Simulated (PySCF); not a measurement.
Gas-phase reaction: C4H8 (1-butene) + 2 C2H6 → 2 C4H10 (isobutane)

Computed with PySCF and rigid-rotor harmonic-oscillator thermochemistry at 1 bar. Table values come from the NASA 1993 polynomials. † marks an energy on the PBE0/def2-TZVP geometry and frequencies. MP2 and CCSD(T) freeze the core. All species are closed-shell singlets. MP2 isn't extrapolated to the basis-set limit. CCSD(T) isn't extrapolated to the basis-set limit.

Levels: a) CCSD(T)/def2-SVP†; b) MP2/def2-SVP†; c) HF/def2-TZVP†; d) BLYP/def2-TZVP†.

Task: Order the levels by the distance of their ΔH°(298 K) from the table for this reaction, closest first.

Result: a (-8 kJ), b (-19 kJ), c (+34 kJ), d (+50 kJ)

The table gives -102 kJ. The order holds for this reaction alone, and for the 1993 entries, some of which have been revised since.
